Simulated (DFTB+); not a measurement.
**C4H8O2 (1,1-dimethoxyethene) at DFTB2**

What is the energy difference between two shapes of C4H8O2 (1,1-dimethoxyethene) at DFTB2? 

The results are computed with DFTB+ 25.1.

8 further runs of the same task are left out: 8 set aside as unsound or not needed.

## 1. Starting point

The species is C4H8O2 (14 atoms), meant as a singlet with charge 0. SMILES: `C=C(OC)OC`. Geometry: optimised at DFTB2. This is one conformer, not always the lowest.

Bond lengths: C1–C2 1.351 Å, C2–O3 1.386 Å, O3–C4 1.441 Å, C2–O5 1.382 Å, O5–C6 1.441 Å, C1–H7 1.087 Å, C1–H8 1.089 Å, C4–H9 1.101 Å, C4–H10 1.106 Å, C4–H11 1.106 Å, C6–H12 1.101 Å, C6–H13 1.106 Å, C6–H14 1.106 Å. Some angles: C1–C2–O3 126.7°, C1–C2–O5 120.7°, O3–C2–O5 112.6°, C2–O3–C4 114.5°, C2–O5–C6 114.8°, C2–C1–H7 122.0°, C2–C1–H8 119.4°, O3–C4–H9 107.4°, O3–C4–H10 111.0°, O3–C4–H11 111.0°.

## 2. Vibrational wavenumbers at DFTB2

File geo.gen:

```
14 C
C O H
   1  1     -1.247290     -1.005646     -0.907649
   2  1     -0.448978     -0.023043     -0.434658
   3  2      0.515204     -0.143094      0.553121
   4  1      0.645158     -1.467985      1.103582
   5  2     -0.540636      1.261691     -0.934427
   6  1      0.369346      2.207703     -0.340090
   7  3     -1.193499     -2.024059     -0.530104
   8  3     -1.968387     -0.777125     -1.690700
   9  3      1.435452     -1.430263      1.869189
  10  3      0.931444     -2.195692      0.320772
  11  3     -0.301301     -1.796076      1.573572
  12  3      0.192205      3.180250     -0.825024
  13  3      0.188422      2.306542      0.746816
  14  3      1.421174      1.907021     -0.504733
```

File dftb_in.hsd:

```
Geometry = GenFormat {
  <<< "geo.gen"
}

Driver = SecondDerivatives {
  Delta = 0.001
}

Hamiltonian = DFTB {
  SCC = Yes
  SlaterKosterFiles = Type2FileNames {
    Prefix = "slakos/"
    Separator = ""
    Suffix = ".spl"
    LowerCaseTypeName = Yes
  }
  MaxAngularMomentum = {
    C = "p"
    O = "p"
    H = "s"
  }
  SCCTolerance = 1e-09
  Filling = Fermi {
    Temperature [Kelvin] = 300
  }
}

Options = {
  WriteResultsTag = Yes
}

InputVersion = 25.1
```

On the command line:

```console
dftb+ > run.log && modes > modes.log
```

Output:

```text
|  DFTB+ development version (commit: a23bfb2)

Reading input file 'dftb_in.hsd'
Parser version: 14

--------------------------------------------------------------------------------
Reading SK-files:
./slakos/cc.spl
./slakos/co.spl
./slakos/ch.spl
./slakos/oo.spl
./slakos/oh.spl
./slakos/hh.spl
Done.

Processed input in HSD format written to 'dftb_pin.hsd'

[... 105 lines left out ...]
Total Energy:                      -16.4800393685 H         -448.4447 eV
[... 177 lines left out ...]
Total Mermin free energy:          -16.4800393779 H         -448.4447 eV
[... 176 lines left out ...]
Force related energy:              -16.4800393377 H         -448.4447 eV
[... 181 lines left out ...]
 iSCC Total electronic   Diff electronic      SCC error
[... 182 lines left out ...]
Total Energy:                      -16.4800394669 H         -448.4447 eV
[... 177 lines left out ...]
Total Mermin free energy:          -16.4800394500 H         -448.4447 eV
[... 176 lines left out ...]
Force related energy:              -16.4800395084 H         -448.4447 eV
[... 101 lines left out ...]
 iSCC Total electronic   Diff electronic      SCC error
[... 15 lines left out ...]
 iSCC Total electronic   Diff electronic      SCC error
[... 15 lines left out ...]
 iSCC Total electronic   Diff electronic      SCC error
[... 15 lines left out ...]
 iSCC Total electronic   Diff electronic      SCC error
[... 15 lines left out ...]
 iSCC Total electronic   Diff electronic      SCC error
[... 15 lines left out ...]
 iSCC Total electronic   Diff electronic      SCC error
[... 6 lines left out ...]
Total Energy:                      -16.4800395343 H         -448.4447 eV
Extrapolated to 0K:                -16.4800395343 H         -448.4447 eV
Total Mermin free energy:          -16.4800395343 H         -448.4447 eV
Force related energy:              -16.4800395343 H         -448.4447 eV

Second derivatives completed
Hessian matrix written to hessian.out
Born charges matrix written to born.out

--------------------------------------------------------------------------------
--------------------------------------------------------------------------------
Pre-SCC initialisation                 +       0.01 (  1.8%)       0.01 (  0.7%)
SCC                                    +       0.56 ( 90.1%)       1.33 ( 95.4%)
Post-SCC processing                    +       0.05 (  7.6%)       0.05 (  3.5%)
--------------------------------------------------------------------------------
Missing                                +       0.00 (  0.5%)       0.00 (  0.4%)
Total                                  =       0.62 (100.0%)       1.40 (100.0%)
--------------------------------------------------------------------------------
```

It wrote modes.log:

```text
|  DFTB+ (MODES 0.03)

Interpreting input file 'modes_in.hsd'
--------------------------------------------------------------------------------
--------------------------------------------------------------------------------

Starting main program

 Vibrational modes
      freq.
Mode  cm-1
    1   -0.00
    2   -0.00
    3   -0.00
    4    0.00
    5    0.00
    6    0.00
    7  100.85
    8  119.33
    9  200.25
   10  217.56
   11  250.38
   12  357.87
   13  474.07
   14  475.11
   15  567.38
   16  576.84
   17  671.49
   18  820.68
   19  910.03
   20 1056.61
   21 1087.84
   22 1163.44
   23 1164.90
   24 1201.41
   25 1213.74
   26 1277.29
   27 1355.40
   28 1407.44
   29 1410.90
   30 1440.40
   31 1441.17
   32 1446.93
   33 1447.74
   34 1827.23
   35 2837.30
   36 2840.07
   37 2961.13
   38 2963.55
   39 3026.08
   40 3026.38
   41 3079.75
   42 3209.20
```

Wall time 1.4 s (1 thread of Intel Xeon Platinum 8488C (Sapphire Rapids), shared host).

## 3. The distorted shape: energy and gradient at DFTB2

File dftb_in.hsd:

```
Geometry = GenFormat {
  14 C
  C O H
     1  1     -0.784108     -0.806215     -1.158037
     2  1      0.020462      0.129745     -0.663977
     3  2      0.960072     -0.025335      0.311333
     4  1      1.112212     -1.306285      0.869823
     5  2     -0.049538      1.399275     -1.136857
     6  1      0.827022      2.355695     -0.578997
     7  3     -0.773828     -1.822545     -0.823537
     8  3     -1.479068     -0.537365     -1.927907
     9  3      1.900592     -1.211475      1.614823
    10  3      1.408992     -2.036675      0.111443
    11  3     -0.272600     -1.808020      1.592860
    12  3      0.604692      3.287245     -1.095387
    13  3      0.654492      2.475665      0.493403
    14  3      1.871832      2.080615     -0.742337
}

Hamiltonian = DFTB {
  SCC = Yes
  SlaterKosterFiles = Type2FileNames {
    Prefix = "slakos/"
    Separator = ""
    Suffix = ".spl"
    LowerCaseTypeName = Yes
  }
  MaxAngularMomentum = {
    C = "p"
    O = "p"
    H = "s"
  }
  SCCTolerance = 1e-08
  MaxSCCIterations = 300
  Filling = Fermi {
    Temperature [Kelvin] = 300
  }
  SpinPolarisation = Colinear {
    UnpairedElectrons = 0
  }
  SpinConstants = {
    ShellResolvedSpin = No
    C = -0.023
    O = -0.028
    H = -0.072
  }
}

Analysis = {
  PrintForces = Yes
}

Options = {
  WriteResultsTag = Yes
}

InputVersion = 25.1
```

On the command line:

```console
dftb+ > run.log
```

Output:

```text
|  DFTB+ development version (commit: a23bfb2)

Reading input file 'dftb_in.hsd'
Parser version: 14

--------------------------------------------------------------------------------
Reading SK-files:
./slakos/cc.spl
./slakos/co.spl
./slakos/ch.spl
./slakos/oo.spl
./slakos/oh.spl
./slakos/hh.spl
Done.

Processed input in HSD format written to 'dftb_pin.hsd'

[... 42 lines left out ...]
 iSCC Total electronic   Diff electronic      SCC error
    1   -0.16768595E+02    0.00000000E+00    0.67827697E+00
    2   -0.16775467E+02   -0.16768595E+02    0.13985209E+00
    3   -0.16780635E+02   -0.68722560E-02    0.94612850E-01
[... 11 lines of this table left out ...]
   15   -0.16783401E+02   -0.71054274E-14    0.66785577E-09

Total Energy:                      -16.4076311921 H         -446.4744 eV
Extrapolated to 0K:                -16.4076311921 H         -446.4744 eV
Total Mermin free energy:          -16.4076311921 H         -446.4744 eV
Force related energy:              -16.4076311921 H         -446.4744 eV

--------------------------------------------------------------------------------
--------------------------------------------------------------------------------
SCC                                    +       0.01 ( 86.4%)       0.03 ( 93.7%)
--------------------------------------------------------------------------------
Missing                                +       0.00 ( 13.6%)       0.00 (  6.3%)
Total                                  =       0.02 (100.0%)       0.03 (100.0%)
--------------------------------------------------------------------------------
```

detailed.out:

```text
Fermi distribution function

Calculation with static geometry

********************************************************************************
 iSCC Total electronic   Diff electronic      SCC error
   15   -0.16783401E+02   -0.71054274E-14    0.66785577E-09
********************************************************************************

 Total charge:     0.00000000

 Atomic gross charges (e)
 Atom           Charge
    1      -0.44365163
    2       0.45342149
    3      -0.23631746
    4       0.06213107
    5      -0.26496771
    6       0.03861202
    7       0.09665557
    8       0.10130832
    9       0.06029906
   10       0.06150390
   11      -0.07311476
   12       0.05143764
   13       0.04737371
   14       0.04530876

[... 154 lines left out ...]
Band energy:                        -8.0479953487 H         -218.9971 eV
[... 7 lines left out ...]
Band energy:                        -8.0479953487 H         -218.9971 eV
[... 5 lines left out ...]
Energy H0:                         -16.8014856025 H         -457.1917 eV
Energy SCC:                          0.0180848634 H            0.4921 eV
Energy SPIN:                         0.0000000000 H            0.0000 eV
Total Electronic energy:           -16.7834007392 H         -456.6996 eV
Repulsive energy:                    0.3757695471 H           10.2252 eV
Total energy:                      -16.4076311921 H         -446.4744 eV
Extrapolated to 0:                 -16.4076311921 H         -446.4744 eV
Total Mermin free energy:          -16.4076311921 H         -446.4744 eV
Force related energy:              -16.4076311921 H         -446.4744 eV

Non-constrained calculation

SCC converged

Total Forces
    1     -0.012449896885     -0.017371688752     -0.007448349485
    2      0.006817195049      0.007552767915      0.001919298971
    3      0.008463729033     -0.004914813314      0.019795969175
[... 10 lines of this table left out ...]
   14      0.009121013405     -0.001457569131     -0.001265440339

Maximal derivative component:        0.779790E-01 au

Dipole moment:    0.73303540    0.27485898    0.22354627 au
Dipole moment:    1.86319029    0.69862189    0.56819799 Debye
```

Wall time 0.08 s (1 thread of Intel Xeon Platinum 8488C (Sapphire Rapids), shared host).

## 4. Summary of results

At DFTB2:

| quantity | value |
| --- | --- |
| first shape: total energy | -16.48004 Eh |
| first shape: lowest harmonic wavenumber | 101 cm⁻¹ |
| first shape: highest harmonic wavenumber | 3209 cm⁻¹ |
| first shape: zero-point energy | 296.8 kJ/mol |
| distorted shape: total energy | -16.40763 Eh |
| distorted shape: dipole moment | 2.07 D |
| distorted shape: HOMO energy | -5.23 eV |
| distorted shape: LUMO energy | -1.52 eV |
| distorted shape: HOMO–LUMO gap | 3.71 eV |
| distorted shape: largest force on an atom | 4.750 eV/Å |
| energy change with the atoms displaced | 1.970 eV |

**Reading.** With the atoms displaced the energy rises by 1.97 eV (45 kcal/mol). All 36 modes (first shape) are real, so the shape is a minimum at this level. The dipole (distorted shape) comes from point charges on the atoms alone, without atomic dipoles, so it is partial. Mulliken charges (distorted shape) run from -0.44 on C1 to +0.45 on C2.
